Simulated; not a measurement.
`C=NC(C)(F)F` and `C=NC(C)(O)F` differ in one atom or group.

PBE0-D4/def2-TZVP geometries, multiplicity 1. Each molecule was computed in one conformer, which needn't be the lowest.

```csv
property,`C=NC(C)(F)F`
LUMO energy (B3LYP/def2-TZVPP) / eV,-1.32
HOMO–LUMO gap (ωB97M-V/def2-TZVPP) / eV,11.85
LUMO energy (PBE/def2-TZVPP) / eV,-2.17
HOMO–LUMO gap (PBE0/def2-TZVPP) / eV,7.20
size of the dipole moment (B3LYP/def2-TZVPP) / D,2.30
HOMO–LUMO gap (B3LYP/def2-TZVPP) / eV,6.69
```

Q: What does the change do to each property? (An estimate is asked.)

A: the program gave:
```tsv
property	`C=NC(C)(O)F`	shift
LUMO energy (B3LYP/def2-TZVPP) / eV	-0.97	0.35
HOMO–LUMO gap (ωB97M-V/def2-TZVPP) / eV	11.84	-0.01
LUMO energy (PBE/def2-TZVPP) / eV	-1.83	0.34
HOMO–LUMO gap (PBE0/def2-TZVPP) / eV	7.20	0.00
size of the dipole moment (B3LYP/def2-TZVPP) / D	1.50	-0.80
HOMO–LUMO gap (B3LYP/def2-TZVPP) / eV	6.69	0.00
```

Dipoles are sizes alone; their direction can turn.

B3LYP here is the variant with VWN-RPA as its local correlation; programs differ in this.

Positive LUMOs are unbound, so they and the gaps depend on the basis.

Wall-clock times of runs on species here (11 to 12 atoms): PBE0-D4/def2-TZVPP single point (2 runs), 2.5 to 2.8 s each; PBE0-D4/def2-TZVP vibrational analysis, 2.4 min. They ran on 4 threads of Intel Xeon Platinum 8259CL (where recorded). Some hosts were shared with other jobs. The program was a development build.
